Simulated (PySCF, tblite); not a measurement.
# C4H10S: bond homolysis, EPR parameters, part 3 of 4

tblite 0.8.0 and PySCF 2.14.0. Atoms count from 0.

## (21) Single point (C3H7S radical, C[CH]SC): M06-2X/def2-TZVP

Geometry: PBE0-D3(BJ)/def2-SVP.

Job settings and geometry (Å):

```
{"job": {"kind": "sp", "xc": "M06-2X", "basis": "def2-TZVP", "grid": 3}, "charge": 0, "multiplicity": 2}
C      2.004485    -0.109042    -0.349682
S      1.149535     1.199182     0.554145
C     -0.516342     0.912758     0.202271
C     -1.029069     0.342374    -1.071693
H      1.896075     0.002833    -1.437812
H      1.650260    -1.102326    -0.037705
H      3.067806    -0.013602    -0.091789
H     -1.172837     1.528316     0.823884
H     -2.098844     0.102579    -0.978784
H     -0.510034    -0.586025    -1.360116
H     -0.924816     1.043557    -1.924772
```

Standard output:

```text
coarse grid: 39160 points
cycle   1  E = -516.6215606085  dE =  3.234e-01  |g| = 1.586e-01  |ddm| = 1.686e+00
cycle   2  E = -516.6354784790  dE = -1.392e-02  |g| = 8.041e-02  |ddm| = 2.441e-01
cycle   3  E = -516.6387883118  dE = -3.310e-03  |g| = 3.168e-02  |ddm| = 9.862e-02
cycle   4  E = -516.6394314202  dE = -6.431e-04  |g| = 1.251e-02  |ddm| = 3.308e-02
cycle   5  E = -516.6395549011  dE = -1.235e-04  |g| = 4.923e-03  |ddm| = 1.653e-02
cycle   6  E = -516.6396006030  dE = -4.570e-05  |g| = 2.807e-03  |ddm| = 1.043e-02
cycle   7  E = -516.6396153935  dE = -1.479e-05  |g| = 9.806e-04  |ddm| = 7.613e-03
cycle   8  E = -516.6396175735  dE = -2.180e-06  |g| = 3.933e-04  |ddm| = 2.905e-03
final grid: 129896 points
cycle   9  E = -516.6397629414  dE = -7.318e-06  |g| = 9.227e-04  |ddm| = 7.704e-03
cycle  10  E = -516.6397632740  dE = -3.325e-07  |g| = 4.658e-04  |ddm| = 1.540e-03
cycle  11  E = -516.6397633799  dE = -1.059e-07  |g| = 1.479e-04  |ddm| = 4.917e-04
cycle  12  E = -516.6397634063  dE = -2.638e-08  |g| = 6.973e-05  |ddm| = 2.888e-04
cycle  13  E = -516.6397634146  dE = -8.344e-09  |g| = 2.868e-05  |ddm| = 1.739e-04
converged SCF energy = -516.6397634146
```

Wall time 20 s (1 thread of Intel Xeon Platinum 8375C at 2.90GHz, shared host).

## (22) Geometry optimisation with GFN2-xTB

This step treats C4H9S radical, labelled `[CH2][C@H](C)SC` (the label fixes atoms and charge, not where charge and spin sit).

Job settings and geometry (Å):

```
{"job": {"kind": "relax", "xc": "GFN2-xTB", "basis": "xTB"}, "charge": 0, "multiplicity": 2}
C      2.066800    -0.150300    -0.296900
S      1.103900     1.246300     0.371600
C     -0.588900     0.611500     0.327800
C     -0.833500    -0.573400     1.201600
C     -1.090900     0.388300    -1.089100
H      1.762400    -0.363200    -1.342500
H      1.955400    -1.050600     0.304700
H      3.115800     0.176700    -0.270900
H     -1.144800     1.471900     0.746500
H     -0.502900    -0.389600     2.254200
H     -0.294100    -1.474600     0.843200
H     -2.170200     0.137600    -1.110700
H     -0.567200    -0.446700    -1.556400
H     -0.922600     1.284700    -1.728500
```

Standard output:

```text
step      E/eV     max force
  0    -443.41393    2.810
  1    -443.61975    1.807
  2    -443.75148    0.794
  3    -443.78702    0.414
  4    -443.80621    0.368
  5    -443.81513    0.337
  6    -443.82161    0.193
  7    -443.82526    0.133
  8    -443.82789    0.115
  9    -443.83034    0.141
 10    -443.83251    0.120
 11    -443.83448    0.123
 12    -443.83668    0.125
 13    -443.83880    0.098
 14    -443.84022    0.087
 15    -443.84109    0.072
 16    -443.84182    0.061
 17    -443.84250    0.056
 18    -443.84306    0.062
 19    -443.84341    0.052
 20    -443.84365    0.049
 21    -443.84390    0.039
 22    -443.84413    0.032
 23    -443.84430    0.029
 24    -443.84443    0.028
 25    -443.84454    0.028
 26    -443.84467    0.034
 27    -443.84482    0.033
 28    -443.84497    0.035
 29    -443.84509    0.035
 30    -443.84520    0.028
 31    -443.84530    0.023
 32    -443.84540    0.024
 33    -443.84549    0.024
 34    -443.84554    0.020
 35    -443.84558    0.018
 36    -443.84561    0.014
 37    -443.84564    0.014
 38    -443.84565    0.011
 39    -443.84567    0.011
 40    -443.84568    0.011
 41    -443.84571    0.016
 42    -443.84573    0.018
 43    -443.84575    0.013
 44    -443.84576    0.009
```

Step by step: (not every step is listed)

| step | energy from step 0 (eV) | largest force (eV/Å) |
| --- | --- | --- |
| 0 | 0.0000 | 2.8096 |
| 1 | -0.2058 | 1.8074 |
| 2 | -0.3376 | 0.7943 |
| 3 | -0.3731 | 0.4135 |
| 4 | -0.3923 | 0.3677 |
| 5 | -0.4012 | 0.3374 |
| 6 | -0.4077 | 0.1931 |
| 7 | -0.4113 | 0.1328 |
| 8 | -0.4140 | 0.1151 |
| 11 | -0.4205 | 0.1228 |
| 14 | -0.4263 | 0.0871 |
| 17 | -0.4286 | 0.0560 |
| 20 | -0.4297 | 0.0488 |
| 23 | -0.4304 | 0.0294 |
| 26 | -0.4307 | 0.0341 |
| 29 | -0.4312 | 0.0349 |
| 32 | -0.4315 | 0.0243 |
| 35 | -0.4316 | 0.0181 |
| 38 | -0.4317 | 0.0110 |
| 39 | -0.4317 | 0.0110 |
| 40 | -0.4318 | 0.0110 |
| 41 | -0.4318 | 0.0162 |
| 42 | -0.4318 | 0.0180 |
| 43 | -0.4318 | 0.0132 |
| 44 | -0.4318 | 0.0085 |

Close pairs (by a distance rule), those that changed most:

| bond | before (Å) | after (Å) | change (Å) |
| --- | --- | --- | --- |
| S1–C2 | 1.808 | 1.963 | +0.154 |
| C2–C3 | 1.492 | 1.425 | -0.068 |
| C3–H9 | 1.119 | 1.074 | -0.045 |
| C3–H10 | 1.110 | 1.075 | -0.035 |
| C4–H13 | 1.114 | 1.087 | -0.027 |
| C0–H5 | 1.110 | 1.086 | -0.024 |
| C4–H11 | 1.108 | 1.089 | -0.019 |
| C2–H8 | 1.107 | 1.091 | -0.016 |

The next job starts from the end point, and lists it.

## (23) Infrared spectrum with GFN2-xTB

Job settings and geometry (Å):

```
{"job": {"kind": "ir", "xc": "GFN2-xTB", "basis": "xTB"}, "charge": 0, "multiplicity": 2}
C      2.107623    -0.119520    -0.322141
S      1.176146     1.292629     0.326134
C     -0.656720     0.590738     0.341836
C     -0.662854    -0.544162     1.203024
C     -1.093104     0.362085    -1.088546
H      1.794321    -0.338796    -1.338500
H      1.967839    -0.979803     0.324744
H      3.150293     0.181475    -0.314292
H     -1.133379     1.468836     0.779317
H     -0.595689    -0.420931     2.267408
H     -0.531962    -1.533493     0.803247
H     -2.163819     0.164952    -1.111141
H     -0.581239    -0.495257    -1.520043
H     -0.888311     1.239978    -1.696317
```

Standard output:

```text
mode    cm-1     km/mol
  1      42.8      2.76
  2     117.3      2.83
  3     194.6      1.27
  4     206.0      0.54
  5     256.3      6.31
  6     299.2      6.80
  7     343.2      2.81
  8     398.3      1.85
  9     440.6      0.91
 10     655.9     57.50
 11     733.2     11.22
 12     904.3      1.13
 13     929.0      5.72
 14     940.7      6.50
 15     944.2      2.53
 16    1029.3     15.01
 17    1101.9      6.05
 18    1158.1      3.11
 19    1206.8      1.18
 20    1307.2      1.84
 21    1326.9      6.24
 22    1403.9      7.55
 23    1418.7      1.45
 24    1448.2      6.70
 25    1450.2      4.44
 26    1487.6      5.11
 27    1493.0      1.99
 28    2961.0      9.78
 29    3017.8     28.14
 30    3026.4      5.82
 31    3035.5     16.40
 32    3036.5     13.62
 33    3043.8     12.99
 34    3055.5      2.59
 35    3119.2      9.84
 36    3162.0     24.68
ZPE 303.224  H(298)-E 326.529  G(298)-E 219.364 kJ/mol  S 359.43 J/(mol K)
```

Which atoms move in the most intense modes:

| cm⁻¹ | km/mol | atoms |
| --- | --- | --- |
| 656 | 57.5 | H10 36 %, H9 32 %, C3 28 % |
| 733 | 11.2 | C0 59 %, S1 31 % |
| 1029 | 15.0 | H11 35 %, H13 17 %, C4 16 %, H8 13 % |
| 3018 | 28.1 | H11 88 % |
| 3036 | 16.4 | H12 45 %, H6 42 % |
| 3036 | 13.6 | H12 42 %, H6 36 %, H5 11 % |
| 3044 | 13.0 | H13 92 % |
| 3162 | 24.7 | H9 65 %, H10 25 % |

## (24) Optimising the geometry at PBE0-D3(BJ)/def2-SVP

This step treats C₄H₉S radical, labelled `[CH2][C@H](C)SC` (the label fixes atoms and charge, not where charge and spin sit).

Settings changed since step 23:

```diff
@@ -1,2 +1,2 @@
-{"job": {"kind": "ir", "xc": "GFN2-xTB", "basis": "xTB"}, "charge": 0, "multiplicity": 2}
+{"job": {"xc": "PBE0", "basis": "def2-SVP", "d3": "d3bj", "grid": 1, "kind": "geom"}, "charge": 0, "multiplicity": 2}
 C      2.107623    -0.119520    -0.322141
```

Standard output:

```text
step   0  E = -555.40280301  max force = 0.024784
step   1  E = -555.40207991  max force = 0.050646
step   2  E = -555.40623117  max force = 0.023547
step   3  E = -555.40753734  max force = 0.004457
step   4  E = -555.40766493  max force = 0.000969
step   5  E = -555.40767094  max force = 0.000309
optimisation converged
```

It took 38 s on 1 thread of Intel Xeon Platinum 8375C at 2.90GHz, shared host.

The steps of the relaxation: (the energy doesn't fall at every step)

| step | energy from step 0 (eV) | largest force component (eV/Å) |
| --- | --- | --- |
| 0 | 0.0000 | 1.2744 |
| 1 | 0.0197 | 2.6043 |
| 2 | -0.0933 | 1.2108 |
| 3 | -0.1288 | 0.2292 |
| 4 | -0.1323 | 0.0498 |
| 5 | -0.1325 | 0.0159 |

Distances of close pairs at the start and the end, largest changes first:

| bond | before (Å) | after (Å) | change (Å) |
| --- | --- | --- | --- |
| S1–C2 | 1.963 | 1.861 | -0.101 |
| C2–C3 | 1.425 | 1.475 | +0.050 |
| C3–H10 | 1.075 | 1.094 | +0.019 |
| C3–H9 | 1.074 | 1.092 | +0.019 |
| C0–H6 | 1.085 | 1.100 | +0.014 |
| C0–H5 | 1.086 | 1.100 | +0.014 |
| C0–H7 | 1.085 | 1.099 | +0.014 |
| C4–H12 | 1.088 | 1.101 | +0.014 |

The end geometry stands in the next job.

| at the end point | value |
| --- | --- |
| point group (found at 0.08 Å tolerance) | C1 |
| rotational constants (GHz, main isotopes) | 5.234, 2.845, 2.672 |
| dipole moment (D) | 1.40 |
| ⟨S²⟩ | 0.756 |

## (25) Single point (C4H9S radical, [CH2][C@H](C)SC): M06-2X/def2-TZVP

Geometry: PBE0-D3(BJ)/def2-SVP.

Job settings and geometry (Å):

```
{"job": {"kind": "sp", "xc": "M06-2X", "basis": "def2-TZVP", "grid": 3}, "charge": 0, "multiplicity": 2}
C      2.089347    -0.152575    -0.345726
S      1.193126     1.259515     0.331414
C     -0.559526     0.633028     0.325915
C     -0.691178    -0.527434     1.226753
C     -1.078587     0.394247    -1.082012
H      1.792369    -0.378402    -1.380674
H      1.972825    -1.048929     0.280506
H      3.150708     0.133427    -0.347251
H     -1.072538     1.506422     0.765422
H     -0.624724    -0.391765     2.308452
H     -0.640549    -1.545451     0.829974
H     -2.152962     0.151888    -1.056952
H     -0.561836    -0.453469    -1.558794
H     -0.931053     1.283027    -1.711687
```

Standard output:

```text
coarse grid: 49288 points
cycle   1  E = -555.9095031975  dE =  3.958e-01  |g| = 1.907e-01  |ddm| = 1.825e+00
cycle   2  E = -555.9292468357  dE = -1.974e-02  |g| = 1.111e-01  |ddm| = 3.463e-01
cycle   3  E = -555.9356077181  dE = -6.361e-03  |g| = 3.649e-02  |ddm| = 1.218e-01
cycle   4  E = -555.9364842030  dE = -8.765e-04  |g| = 1.324e-02  |ddm| = 5.131e-02
cycle   5  E = -555.9366412993  dE = -1.571e-04  |g| = 6.116e-03  |ddm| = 1.918e-02
cycle   6  E = -555.9366882491  dE = -4.695e-05  |g| = 2.370e-03  |ddm| = 1.294e-02
cycle   7  E = -555.9366969567  dE = -8.708e-06  |g| = 9.232e-04  |ddm| = 6.142e-03
final grid: 163624 points
cycle   8  E = -555.9373456944  dE = -1.064e-05  |g| = 1.518e-03  |ddm| = 1.069e-02
cycle   9  E = -555.9373460728  dE = -3.784e-07  |g| = 1.322e-03  |ddm| = 2.166e-03
cycle  10  E = -555.9373469248  dE = -8.520e-07  |g| = 1.810e-04  |ddm| = 9.715e-04
cycle  11  E = -555.9373469617  dE = -3.693e-08  |g| = 9.954e-05  |ddm| = 3.686e-04
cycle  12  E = -555.9373469727  dE = -1.101e-08  |g| = 4.265e-05  |ddm| = 2.087e-04
cycle  13  E = -555.9373469757  dE = -2.909e-09  |g| = 1.413e-05  |ddm| = 1.159e-04
converged SCF energy = -555.9373469757
```

Wall time 39 s (1 thread of Intel Xeon Platinum 8375C at 2.90GHz, shared host); peak memory 0.86 GiB.

## (26) Optimising the geometry with GFN2-xTB

This step treats C4H9S radical, labelled `[CH2]SC(C)C` (the label fixes atoms and charge, not where charge and spin sit).

Job settings and geometry (Å):

```
{"job": {"kind": "relax", "xc": "GFN2-xTB", "basis": "xTB"}, "charge": 0, "multiplicity": 2}
C      2.066800    -0.150300    -0.296900
S      1.103900     1.246300     0.371600
C     -0.588900     0.611500     0.327800
C     -0.833500    -0.573400     1.201600
C     -1.090900     0.388300    -1.089100
H      1.944000    -1.058100     0.307000
H      3.104700     0.173500    -0.286900
H     -1.142400     1.487800     0.752800
H     -1.891400    -0.860400     1.250000
H     -0.502900    -0.389600     2.254200
H     -0.294100    -1.474600     0.843200
H     -2.170200     0.137600    -1.110700
H     -0.567200    -0.446700    -1.556400
H     -0.922600     1.284700    -1.728500
```

Standard output:

```text
step      E/eV     max force
  0    -443.79884    2.453
  1    -444.01335    1.505
  2    -444.08485    0.752
  3    -444.10146    0.485
  4    -444.12859    0.342
  5    -444.13891    0.242
  6    -444.14254    0.136
  7    -444.14362    0.122
  8    -444.14523    0.103
  9    -444.14640    0.098
 10    -444.14746    0.090
 11    -444.14839    0.101
 12    -444.14948    0.090
 13    -444.15069    0.106
 14    -444.15188    0.091
 15    -444.15301    0.087
 16    -444.15421    0.103
 17    -444.15535    0.097
 18    -444.15630    0.077
 19    -444.15714    0.088
 20    -444.15790    0.106
 21    -444.15863    0.089
 22    -444.15935    0.078
 23    -444.15993    0.056
 24    -444.16041    0.052
 25    -444.16086    0.059
 26    -444.16127    0.056
 27    -444.16171    0.060
 28    -444.16222    0.055
 29    -444.16270    0.066
 30    -444.16306    0.052
 31    -444.16334    0.043
 32    -444.16366    0.048
 33    -444.16416    0.079
 34    -444.16492    0.101
 35    -444.16577    0.082
 36    -444.16649    0.060
 37    -444.16712    0.065
 38    -444.16773    0.093
 39    -444.16828    0.087
 40    -444.16861    0.040
 41    -444.16874    0.030
 42    -444.16884    0.026
 43    -444.16898    0.043
 44    -444.16916    0.055
 45    -444.16934    0.044
 46    -444.16947    0.026
 47    -444.16957    0.036
 48    -444.16971    0.045
 49    -444.16987    0.034
 50    -444.17000    0.024
 51    -444.17009    0.023
 52    -444.17015    0.025
 53    -444.17021    0.023
 54    -444.17025    0.018
 55    -444.17028    0.017
 56    -444.17030    0.014
 57    -444.17033    0.014
 58    -444.17036    0.012
 59    -444.17040    0.016
 60    -444.17045    0.016
 61    -444.17051    0.020
 62    -444.17059    0.022
 63    -444.17068    0.024
 64    -444.17077    0.023
 65    -444.17084    0.020
 66    -444.17091    0.022
 67    -444.17099    0.027
 68    -444.17107    0.024
 69    -444.17113    0.016
 70    -444.17117    0.018
 71    -444.17121    0.017
 72    -444.17126    0.016
 73    -444.17130    0.016
 74    -444.17134    0.014
 75    -444.17137    0.014
 76    -444.17139    0.009
```

The steps of the relaxation: (not every step is listed)

| step | energy from step 0 (eV) | largest force (eV/Å) |
| --- | --- | --- |
| 0 | 0.0000 | 2.4533 |
| 1 | -0.2145 | 1.5045 |
| 2 | -0.2860 | 0.7519 |
| 3 | -0.3026 | 0.4855 |
| 4 | -0.3297 | 0.3417 |
| 5 | -0.3401 | 0.2422 |
| 6 | -0.3437 | 0.1357 |
| 7 | -0.3448 | 0.1224 |
| 8 | -0.3464 | 0.1026 |
| 14 | -0.3530 | 0.0906 |
| 20 | -0.3591 | 0.1063 |
| 26 | -0.3624 | 0.0560 |
| 32 | -0.3648 | 0.0475 |
| 38 | -0.3689 | 0.0932 |
| 44 | -0.3703 | 0.0550 |
| 50 | -0.3712 | 0.0238 |
| 56 | -0.3715 | 0.0141 |
| 62 | -0.3718 | 0.0222 |
| 68 | -0.3722 | 0.0241 |
| 71 | -0.3724 | 0.0171 |
| 72 | -0.3724 | 0.0164 |
| 73 | -0.3725 | 0.0161 |
| 74 | -0.3725 | 0.0144 |
| 75 | -0.3725 | 0.0136 |
| 76 | -0.3725 | 0.0088 |

Close pairs (by a distance rule), those that changed most:

| bond | before (Å) | after (Å) | change (Å) |
| --- | --- | --- | --- |
| C0–S1 | 1.823 | 1.700 | -0.123 |
| S1–C2 | 1.808 | 1.849 | +0.040 |
| C3–H9 | 1.119 | 1.088 | -0.031 |
| C2–H7 | 1.120 | 1.093 | -0.027 |
| C2–C3 | 1.492 | 1.519 | +0.027 |
| C4–H13 | 1.114 | 1.088 | -0.026 |
| C0–H5 | 1.097 | 1.073 | -0.025 |
| C3–H10 | 1.110 | 1.088 | -0.022 |

The final coordinates are the input of the step that follows.

## (27) Harmonic vibrations with GFN2-xTB

Job settings and geometry (Å):

```
{"job": {"kind": "ir", "xc": "GFN2-xTB", "basis": "xTB"}, "charge": 0, "multiplicity": 2}
C      2.004811    -0.047338    -0.236406
S      1.123967     1.219664     0.477333
C     -0.623544     0.626804     0.367727
C     -0.853536    -0.571820     1.272531
C     -0.988385     0.349669    -1.080092
H      1.684156    -1.061034    -0.094300
H      3.047345     0.152148    -0.382882
H     -1.188327     1.484694     0.741574
H     -1.910247    -0.832620     1.277273
H     -0.547064    -0.347442     2.291678
H     -0.293034    -1.435916     0.923186
H     -2.029473     0.039202    -1.146654
H     -0.361028    -0.441530    -1.485250
H     -0.850278     1.242094    -1.686044
```

Standard output:

```text
mode    cm-1     km/mol
  1      96.6      0.84
  2     187.1      0.31
  3     208.4      0.18
  4     229.9      1.44
  5     239.3      2.54
  6     314.1      6.22
  7     333.0      0.14
  8     448.0      0.78
  9     514.6     44.59
 10     617.3      2.25
 11     888.5      5.29
 12     905.2      3.79
 13     929.4      1.11
 14     947.1      1.49
 15     975.5      0.06
 16    1066.8     19.81
 17    1145.1      4.14
 18    1165.3      9.86
 19    1242.2     19.21
 20    1301.4      4.81
 21    1341.8      5.74
 22    1402.3     10.35
 23    1415.0      3.37
 24    1481.4      2.76
 25    1485.7      0.24
 26    1495.0      5.07
 27    1496.4      5.41
 28    2956.0     16.89
 29    3020.9      0.46
 30    3025.3     65.81
 31    3033.5      3.26
 32    3039.2     34.80
 33    3041.5      7.84
 34    3043.1     21.72
 35    3112.0     10.03
 36    3173.0     13.69
ZPE 306.943  H(298)-E 329.150  G(298)-E 224.608 kJ/mol  S 350.64 J/(mol K)
```

Which atoms move in the most intense modes:

| cm⁻¹ | km/mol | atoms |
| --- | --- | --- |
| 515 | 44.6 | H5 44 %, H6 32 %, C0 20 % |
| 1067 | 19.8 | H7 26 %, H8 15 %, H11 12 %, C2 11 % |
| 1242 | 19.2 | H7 63 %, C2 15 % |
| 2956 | 16.9 | H7 92 % |
| 3025 | 65.8 | H11 44 %, H8 42 % |
| 3039 | 34.8 | H10 43 %, H12 31 %, H9 14 % |
| 3043 | 21.7 | H13 78 % |
| 3173 | 13.7 | H6 74 %, H5 17 % |

## (28) Geometry optimisation at PBE0-D3(BJ)/def2-SVP

This step treats C4H9S radical, labelled `[CH2]SC(C)C` (the label fixes atoms and charge, not where charge and spin sit).

Settings changed since step 27:

```diff
@@ -1,2 +1,2 @@
-{"job": {"kind": "ir", "xc": "GFN2-xTB", "basis": "xTB"}, "charge": 0, "multiplicity": 2}
+{"job": {"xc": "PBE0", "basis": "def2-SVP", "d3": "d3bj", "grid": 1, "kind": "geom"}, "charge": 0, "multiplicity": 2}
 C      2.004811    -0.047338    -0.236406
```

Standard output:

```text
step   0  E = -555.41583439  max force = 0.015206
step   1  E = -555.41784660  max force = 0.002319
step   2  E = -555.41789686  max force = 0.000892
step   3  E = -555.41792138  max force = 0.000590
step   4  E = -555.41793734  max force = 0.000440
step   5  E = -555.41793757  max force = 0.000167
optimisation converged
```

Wall time 36 s (1 thread of Intel Xeon Platinum 8375C at 2.90GHz, shared host).

Relaxation path:

| step | energy from step 0 (eV) | largest force component (eV/Å) |
| --- | --- | --- |
| 0 | 0.0000 | 0.7819 |
| 1 | -0.0548 | 0.1192 |
| 2 | -0.0561 | 0.0459 |
| 3 | -0.0568 | 0.0303 |
| 4 | -0.0572 | 0.0226 |
| 5 | -0.0572 | 0.0086 |

Distances of close pairs at the start and the end, largest changes first:

| bond | before (Å) | after (Å) | change (Å) |
| --- | --- | --- | --- |
| C0–H6 | 1.072 | 1.091 | +0.019 |
| C0–H5 | 1.073 | 1.092 | +0.019 |
| S1–C2 | 1.849 | 1.833 | -0.016 |
| C4–H11 | 1.088 | 1.102 | +0.013 |
| C3–H8 | 1.088 | 1.102 | +0.013 |
| C3–H10 | 1.088 | 1.101 | +0.013 |
| C4–H12 | 1.088 | 1.101 | +0.013 |
| C4–H13 | 1.088 | 1.099 | +0.012 |

The end geometry stands in the next job.

| at the end point | value |
| --- | --- |
| point group (found at 0.08 Å tolerance) | C1 |
| rotational constants (GHz, main isotopes) | 5.417, 2.895, 2.637 |
| dipole moment (D) | 1.58 |
| ⟨S²⟩ | 0.755 |

## (29) Single point (C₄H₉S radical, [CH2]SC(C)C): M06-2X/def2-TZVP

Geometry: PBE0-D3(BJ)/def2-SVP.

Job settings and geometry (Å):

```
{"job": {"kind": "sp", "xc": "M06-2X", "basis": "def2-TZVP", "grid": 3}, "charge": 0, "multiplicity": 2}
C      2.033807    -0.065448    -0.244516
S      1.137904     1.237416     0.409225
C     -0.588647     0.623973     0.368448
C     -0.800076    -0.558921     1.300411
C     -1.058472     0.359798    -1.053262
H      1.646662    -1.085978    -0.255894
H      3.096297     0.113961    -0.413234
H     -1.133116     1.494206     0.771951
H     -1.866613    -0.834043     1.327923
H     -0.475228    -0.323015     2.323692
H     -0.240539    -1.443984     0.960696
H     -2.123208     0.076118    -1.056456
H     -0.486955    -0.462198    -1.510679
H     -0.933094     1.250084    -1.685642
```

Standard output:

```text
coarse grid: 49288 points
cycle   1  E = -555.9224838694  dE =  4.673e-01  |g| = 1.967e-01  |ddm| = 1.866e+00
cycle   2  E = -555.9381188230  dE = -1.563e-02  |g| = 1.290e-01  |ddm| = 3.029e-01
cycle   3  E = -555.9457565686  dE = -7.638e-03  |g| = 3.344e-02  |ddm| = 1.234e-01
cycle   4  E = -555.9464009187  dE = -6.444e-04  |g| = 1.528e-02  |ddm| = 3.784e-02
cycle   5  E = -555.9465508660  dE = -1.499e-04  |g| = 4.514e-03  |ddm| = 1.974e-02
cycle   6  E = -555.9465927581  dE = -4.189e-05  |g| = 2.641e-03  |ddm| = 9.267e-03
cycle   7  E = -555.9466092168  dE = -1.646e-05  |g| = 1.072e-03  |ddm| = 8.010e-03
cycle   8  E = -555.9466119564  dE = -2.740e-06  |g| = 3.966e-04  |ddm| = 3.580e-03
final grid: 163624 points
cycle   9  E = -555.9470601558  dE = -9.757e-06  |g| = 1.115e-03  |ddm| = 8.833e-03
cycle  10  E = -555.9470605572  dE = -4.014e-07  |g| = 6.578e-04  |ddm| = 1.734e-03
cycle  11  E = -555.9470607650  dE = -2.078e-07  |g| = 1.992e-04  |ddm| = 6.713e-04
cycle  12  E = -555.9470608042  dE = -3.920e-08  |g| = 8.360e-05  |ddm| = 3.453e-04
cycle  13  E = -555.9470608170  dE = -1.283e-08  |g| = 5.590e-05  |ddm| = 1.803e-04
cycle  14  E = -555.9470608222  dE = -5.156e-09  |g| = 2.030e-05  |ddm| = 1.306e-04
converged SCF energy = -555.9470608222
```

Wall time 41 s (1 thread of Intel Xeon Platinum 8375C at 2.90GHz, shared host); peak memory 0.86 GiB.

(Continued in part 4 of 4.)
